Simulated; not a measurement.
A run for the program: R-B3LYP/def2-TZVPPD on CH2O2 (SMILES O=CO). Files ending in .json are basis or fitting sets from the Basis Set Exchange.

Input:
```yaml
crystal:
  periodic: [false, false, false]
  atoms:
    - {symbol: O, position_ang: [-0.98883106, -0.95809852, 3.51586673]}
    - {symbol: C, position_ang: [-0.29865297, -0.09554567, 3.98787041]}
    - {symbol: O, position_ang: [0.51643671, 0.71296691, 3.30597955]}
    - {symbol: H, position_ang: [-0.25017668, 0.14123371, 5.05891226]}
    - {symbol: H, position_ang: [0.46323516, 0.49106359, 2.35391234]}
basis:
  gaussian:
    orbitals: def2-TZVPPD.json
hamiltonian:
  xc: {name: B3LYP}
scf: {lower_state_search: off}
```

The head of its log:

```
WARN dft: RAYON_NUM_THREADS=2 ignored (pool sized by the plan → 2); use --threads N
Functional definition: B3LYP
these checks for a lower state are left out or cut short: stability, starts, cluster_reference, orbital_swaps, neighbouring_geometries, increment
integrals: 0.04 GiB planned
660 factors; their error is unknown
mean field: 0.48 GiB planned
mean field evaluation 1: about -5160.7703 eV, gradient 5.8e1 eV
mean field evaluation 2: about -5150.3258 eV, gradient 9.6e1 eV
```

### Question
Give the final energy of this run.

### Answer
-189.8518 hartree.
